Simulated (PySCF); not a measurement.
## Which enantiomer?

Method: TDDFT CAM-B3LYP/aug-cc-pVDZ circular dichroism and optical rotation, one conformer, gas phase in PySCF. Geometry: GFN2-xTB.

Values for one enantiomer of [C4H8FS]+, R in 10⁻⁴⁰ esu² cm² (velocity form):
```tsv
λ (nm)	f	R
189	0.033	-1.7
167	0.002	-7.2
161	0.032	+26.3
154	0.003	-5.1
147	0.012	-12.7
143	0.012	-14.3
139	0.190	-19.9
136	0.004	+10.4
134	0.017	+20.6
132	0.002	-3.6
131	0.023	-21.1
131	0.007	-5.1
128	0.013	+1.6
125	0.027	-14.1
124	0.012	-32.9
123	0.025	+21.3
```

[α] at 589.3 nm: -105 deg dm⁻¹ (g/mL)⁻¹ (origin-invariant length gauge).

Task: Which structure gives these signs?
A. C[S@+]1CC[C@@H]1F
B. C[S@@+]1CC[C@H]1F

Result: A. Its CIP labels in SMILES order are R, R; the other enantiomer gives every sign reversed.

Geometry of C[S@+]1CC[C@@H]1F as run:
```xyz
14

C     1.779    0.095    0.638
S     0.871    0.166   -0.918
C    -0.611    1.149   -0.440
C    -1.407   -0.079    0.011
C    -0.464   -1.126   -0.582
F    -0.034   -2.065    0.266
H     1.110   -0.027    1.484
H     2.464   -0.750    0.583
H     2.353    1.014    0.728
H    -1.014    1.636   -1.325
H    -0.396    1.896    0.320
H    -1.458   -0.178    1.095
H    -2.422   -0.130   -0.379
H    -0.771   -1.602   -1.517
```

The PySCF run behind this (14 atoms in its input) took 69 s of wall time on one thread of Intel Xeon Platinum 8488C, with a peak memory of 0.93 GiB. The host was shared with other jobs.
